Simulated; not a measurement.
A reaction path, image by image

C$_{3}$H$_{5}$F, closed shell, from C₃H₅F (C=C(C)F) to C₃H₅F (C=C(C)F); CAM-B3LYP-D4/def2-SVP. Settings:

```yaml
hamiltonian: {xc: {name: CAM-B3LYP}, dispersion: d4}
neb:
  images: 5
  climbing: true
  max_iterations: 40
  initial_path: idpp
```

First end:

```
9
angstrom
H 0.3765 -1.4040 -0.7877
C 0.7162 -0.3695 -0.8085
C -0.0363 0.4482 0.1698
F 0.3661 1.7340 0.1631
C -0.9980 0.0741 0.9946
H 1.7857 -0.3410 -0.5833
H 0.5828 0.0292 -1.8179
H -1.3276 -0.9548 1.0065
H -1.4655 0.7839 1.6634
```

Second end:

| atom | x (Å) | y (Å) | z (Å) |
| --- | --- | --- | --- |
| H1 | -1.2873 | -0.9391 | -0.4401 |
| C2 | 1.1109 | 0.2164 | -0.8422 |
| C3 | 0.3216 | 0.2856 | 0.2148 |
| F4 | 0.7038 | 1.0185 | 1.2787 |
| C5 | -0.9969 | -0.3525 | 0.4302 |
| H6 | 2.0577 | 0.7387 | -0.8652 |
| H7 | 0.8126 | -0.3689 | -1.7000 |
| H8 | -0.9628 | -1.0065 | 1.3057 |
| H9 | -1.7597 | 0.4079 | 0.6182 |

The ends were relaxed with PBE0-D4 in triple zeta, so they are not quite minima here (largest force components 0.45 and 0.39 eV/Å).

Energies along the converged band: It took 7 iterations. Path lengths are measured after rigid turns and shifts between images are taken out.
```tsv
image	path length (Å)	energy (kcal/mol)
0	0.00	0.00
1	0.61	6.53
2	1.22	36.77
3 (climbing)	1.83	81.69
4	2.44	36.78
5	3.05	6.54
6	3.66	0.00
```
Energies count from the first end.

The images between the ends:
Image 1:
```json
{"atom": "H1", "x (Å)": "0.2609", "y (Å)": "-1.2983", "z (Å)": "-0.6414"}
{"atom": "C2", "x (Å)": "0.7331", "y (Å)": "-0.3213", "z (Å)": "-0.7779"}
{"atom": "C3", "x (Å)": "0.0771", "y (Å)": "0.5057", "z (Å)": "0.2677"}
{"atom": "F4", "x (Å)": "0.5219", "y (Å)": "1.7558", "z (Å)": "0.4195"}
{"atom": "C5", "x (Å)": "-0.9862", "y (Å)": "0.0491", "z (Å)": "0.9208"}
{"atom": "H6", "x (Å)": "1.8322", "y (Å)": "-0.3617", "z (Å)": "-0.7608"}
{"atom": "H7", "x (Å)": "0.4115", "y (Å)": "0.0129", "z (Å)": "-1.7768"}
{"atom": "H8", "x (Å)": "-1.1528", "y (Å)": "-1.0265", "z (Å)": "0.9110"}
{"atom": "H9", "x (Å)": "-1.6977", "y (Å)": "0.6842", "z (Å)": "1.4380"}
```

Image 2:
```json
{"atom": "H1", "x (Å)": "-0.0047", "y (Å)": "-1.0728", "z (Å)": "-0.5640"}
{"atom": "C2", "x (Å)": "0.7651", "y (Å)": "-0.2643", "z (Å)": "-0.7686"}
{"atom": "C3", "x (Å)": "0.1470", "y (Å)": "0.5289", "z (Å)": "0.2993"}
{"atom": "F4", "x (Å)": "0.6272", "y (Å)": "1.7088", "z (Å)": "0.6761"}
{"atom": "C5", "x (Å)": "-0.9814", "y (Å)": "-0.0105", "z (Å)": "0.7970"}
{"atom": "H6", "x (Å)": "1.8729", "y (Å)": "-0.3273", "z (Å)": "-0.8165"}
{"atom": "H7", "x (Å)": "0.3776", "y (Å)": "-0.0338", "z (Å)": "-1.7697"}
{"atom": "H8", "x (Å)": "-0.9751", "y (Å)": "-1.0852", "z (Å)": "0.9906"}
{"atom": "H9", "x (Å)": "-1.8287", "y (Å)": "0.5561", "z (Å)": "1.1557"}
```

Image 3:
```json
{"atom": "H1", "x (Å)": "-0.3742", "y (Å)": "-0.8886", "z (Å)": "-0.4831"}
{"atom": "C2", "x (Å)": "0.8695", "y (Å)": "-0.1442", "z (Å)": "-0.7709"}
{"atom": "C3", "x (Å)": "0.2175", "y (Å)": "0.5162", "z (Å)": "0.2807"}
{"atom": "F4", "x (Å)": "0.6775", "y (Å)": "1.6087", "z (Å)": "0.8747"}
{"atom": "C5", "x (Å)": "-0.9822", "y (Å)": "-0.1235", "z (Å)": "0.6254"}
{"atom": "H6", "x (Å)": "1.9665", "y (Å)": "-0.1864", "z (Å)": "-0.8326"}
{"atom": "H7", "x (Å)": "0.3784", "y (Å)": "-0.1114", "z (Å)": "-1.7484"}
{"atom": "H8", "x (Å)": "-0.8947", "y (Å)": "-1.1141", "z (Å)": "1.0822"}
{"atom": "H9", "x (Å)": "-1.8584", "y (Å)": "0.4433", "z (Å)": "0.9720"}
```

Image 4:
```json
{"atom": "H1", "x (Å)": "-0.7851", "y (Å)": "-0.8029", "z (Å)": "-0.4558"}
{"atom": "C2", "x (Å)": "0.9868", "y (Å)": "0.0233", "z (Å)": "-0.7899"}
{"atom": "C3", "x (Å)": "0.2839", "y (Å)": "0.4942", "z (Å)": "0.2571"}
{"atom": "F4", "x (Å)": "0.7112", "y (Å)": "1.4693", "z (Å)": "1.0517"}
{"atom": "C5", "x (Å)": "-0.9709", "y (Å)": "-0.2244", "z (Å)": "0.5028"}
{"atom": "H6", "x (Å)": "2.0656", "y (Å)": "0.0064", "z (Å)": "-0.8499"}
{"atom": "H7", "x (Å)": "0.4275", "y (Å)": "-0.2146", "z (Å)": "-1.6972"}
{"atom": "H8", "x (Å)": "-0.8563", "y (Å)": "-1.1025", "z (Å)": "1.1519"}
{"atom": "H9", "x (Å)": "-1.8629", "y (Å)": "0.3513", "z (Å)": "0.8294"}
```

Image 5:
```json
{"atom": "H1", "x (Å)": "-1.1397", "y (Å)": "-0.7888", "z (Å)": "-0.4934"}
{"atom": "C2", "x (Å)": "1.0630", "y (Å)": "0.1333", "z (Å)": "-0.8215"}
{"atom": "C3", "x (Å)": "0.3139", "y (Å)": "0.4227", "z (Å)": "0.2371"}
{"atom": "F4", "x (Å)": "0.7382", "y (Å)": "1.2365", "z (Å)": "1.2073"}
{"atom": "C5", "x (Å)": "-0.9822", "y (Å)": "-0.2700", "z (Å)": "0.4564"}
{"atom": "H6", "x (Å)": "2.1272", "y (Å)": "0.3353", "z (Å)": "-0.8835"}
{"atom": "H7", "x (Å)": "0.5713", "y (Å)": "-0.3539", "z (Å)": "-1.6615"}
{"atom": "H8", "x (Å)": "-0.8575", "y (Å)": "-1.0718", "z (Å)": "1.2011"}
{"atom": "H9", "x (Å)": "-1.8344", "y (Å)": "0.3567", "z (Å)": "0.7580"}
```

The band counts as converged below 0.05 eV/Å. The run took about 76 s on 2 CPU threads of an Intel Xeon Platinum 8488C (shared host).
